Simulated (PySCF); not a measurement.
Estimate the missing entries of this data sheet.

C₄H₇O (charge -1).
Atom-mapped SMILES: `[CH3:1]/[CH:2]=[C:3](/[CH3:4])[O-:5]` (hydrogens: H6, H7, H8 on C1; H9 on C2; H10, H11, H12 on C4)

```csv
property,level,value
point group,PBE0-D3(BJ)/def2-SVP,?
"rotational constants A, B, C",PBE0-D3(BJ)/def2-SVP,?
HOMO energy,KT2/pcSseg-2,?
LUMO energy,KT2/pcSseg-2,?
13C chemical shifts (computed TMS as zero) by class,GIAO KT2/pcSseg-2,?
1H chemical shifts (computed TMS as zero) by class,GIAO KT2/pcSseg-2,?
"isotropic shieldings of nuclei other than C and H, by class",GIAO KT2/pcSseg-2,32 (O5) ppm
largest of the computed one-bond spin–spin couplings (means over like bonds),"B3LYP/pcJ-1, spin–dipole term left out",?
```

The electronic properties come from PySCF, for the isolated species, density fitting. Geometry: PBE0-D3(BJ)/def2-SVP; no solvent or vibrations. NMR classes are plain means over equivalent atoms (diastereotopic ones count apart unless rotation or inversion swaps them), as if these changed places fast; in this geometry the members of some classes differ. The HOMO energy is positive, so at this level the finite basis confines the outermost electrons. No diffuse functions stand in pcJ-1 and pcSseg-2, which bears on an anion's orbital energies.

(1) The largest of the computed one-bond spin–spin couplings (means over like bonds)?

(2) The point group?

(3) The HOMO energy?

(4) Give the 13C chemical shifts (computed TMS as zero) by class.

(5) What is the LUMO energy?

(6) What are the 1H chemical shifts (computed TMS as zero) by class?

(7) What are the rotational constants A, B, C?

## Answers

(1) 13C–1H +157.5 (C2–H9), 13C–1H +126.1 (C4–H10 and 2 like it), 13C–1H +125.5 (C1–H6 and 2 like it), 13C–13C +86.6 (C2–C3), 13C–13C +53.8 (C1–C2), 13C–13C +40.5 (C3–C4), 17O–13C +30.9 (O5–C3) Hz.

(2) Cs.

(3) 1.33 eV.

(4) 163.9 (C3), 62.1 (C2), 27.8 (C4), 14.5 (C1) ppm.

(5) 4.09 eV.

(6) 3.04 (H9), 2.25 (H6/H7/H8), 1.33 (H10/H11/H12) ppm.

(7) 9.875, 3.677, 2.772 GHz.

With B = h/(8π²I), that is 505.379 GHz u Å² over I, the principal moments of inertia are 51.2, 137.4 and 182.3 u Å² (most abundant isotopes). The rotational constants make it an asymmetric top with κ = (2B − A − C)/(A − C) = -0.75, nearer the prolate limit (−1).

Wall time of the runs with 12 atoms in the input: PBE0-D3(BJ)/def2-SVP geometry optimisation, 15 s; B3LYP/pcJ-1 indirect spin-spin coupling, 16 s; KT2/pcSseg-2 NMR shielding, 40 s. They ran on one thread (processor not recorded). The times give a sense of scale, and aren't a controlled comparison.
